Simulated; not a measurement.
Program: an electronic-structure code.

Input file:

```yaml
crystal:
  periodic: [false, false, false]
  atoms:
    - { symbol: Al, position_ang: [-0.073971, -0.237935, 0.433403] }
    - { symbol: C, position_ang: [0.067054, 0.438503, 2.3005] }
    - { symbol: H, position_ang: [-0.833517, 0.22538, 2.906708] }
    - { symbol: H, position_ang: [0.938601, 0.028639, 2.844799] }
    - { symbol: H, position_ang: [0.189272, 1.53764, 2.309579] }
    - { symbol: H, position_ang: [1.27745, -0.288582, -0.465833] }
    - { symbol: H, position_ang: [-1.465263, 0.010985, -0.36646] }
    - { symbol: "N", position_ang: [-0.28814, -2.299116, 0.75122] }
    - { symbol: H, position_ang: [-0.418482, -2.791013, -0.141125] }
    - { symbol: H, position_ang: [0.539312, -2.702003, 1.207603] }
    - { symbol: H, position_ang: [0.076029, -0.137935, 0.433403] }
basis:
  gaussian: { orbitals: "6-31G*" }
hamiltonian:
  xc: pbe
  dispersion: d4
neb:
  order_check: false
  images: 8
  f_tol: 0.05
  max_iterations: 8
  climbing: false
  final_atoms:
    - { symbol: Al, position_ang: [0.05973148, -0.79258369, -0.2434192] }
    - { symbol: C, position_ang: [-0.17930719, 0.23022129, 2.78719718] }
    - { symbol: H, position_ang: [-0.88071985, 0.45556904, 3.60486373] }
    - { symbol: H, position_ang: [0.85354155, 0.42012467, 3.11328087] }
    - { symbol: H, position_ang: [-0.41858618, 0.88463984, 1.93184231] }
    - { symbol: H, position_ang: [1.55021572, -0.2177408, -0.15281296] }
    - { symbol: H, position_ang: [-1.23656138, 0.06230299, -0.63207993] }
    - { symbol: "N", position_ang: [-0.16295148, -2.55163218, 0.01710905] }
    - { symbol: H, position_ang: [-1.05518334, -3.0401427, -0.05060369] }
    - { symbol: H, position_ang: [0.58714374, -3.20646005, 0.23623308] }
    - { symbol: H, position_ang: [-0.28692405, -0.83239742, 2.51028955] }
  initial_path: idpp
```

Run as:

```bash
$ dft run input.yaml --threads 1 --pin off --max-ram 2048MiB --backend cpu --events-out ev --progress --plain --runs-dir out
```

Problem. Is this a sound run?

Solution. The last atom was typed 0.18 Å from the first. The program accepted the input, but its numbers aren't properties of this system. The run was cut off at its time limit.

```
WARN: NEB end point (image 0): max|allowed force component| = 3.499e3 eV/Å (the criterion of neb.relax_end_points is 1.000e-2). That is over neb.f_tol: it is no minimum, so the barrier can be far off. Relax it first
NEB end point (image 9): max|allowed force component| = 7.133e-3 eV/Å (the criterion of neb.relax_end_points is 1.000e-2)
NEB iter   1: max|band force component| = 1.122e2 eV/Å  barrier→ = 0.0000 eV  barrier← = 426.6704 eV  Δτ_max = 0.2000 Å  (308 SCF iters)
NEB iter   2: max|band force component| = 3.001e2 eV/Å  barrier→ = 0.0000 eV  barrier← = 426.6704 eV  Δτ_max = 0.1034 Å  (238 SCF iters)
NEB iter   3: max|band force component| = 3.519e1 eV/Å  barrier→ = 0.0000 eV  barrier← = 426.6704 eV  Δτ_max = 0.1949 Å  (223 SCF iters)
NEB iter   4: max|band force component| = 5.330e1 eV/Å  barrier→ = 0.0000 eV  barrier← = 426.6704 eV  Δτ_max = 0.1011 Å  (230 SCF iters)
NEB iter   5: max|band force component| = 5.287e1 eV/Å  barrier→ = 0.0000 eV  barrier← = 426.6704 eV  Δτ_max = 0.0506 Å  (218 SCF iters)
Error: SIGTERM received: run cancelled behind 474 evaluations of the mean field
```

Cost: the PBE-D4/6-31G* path search behind this (11 atoms in its input) was stopped at its time limit after 90 s of wall time on one thread of Arm Neoverse V2, with a peak memory of 0.11 GiB. The host was shared with other jobs. The program was a development build.
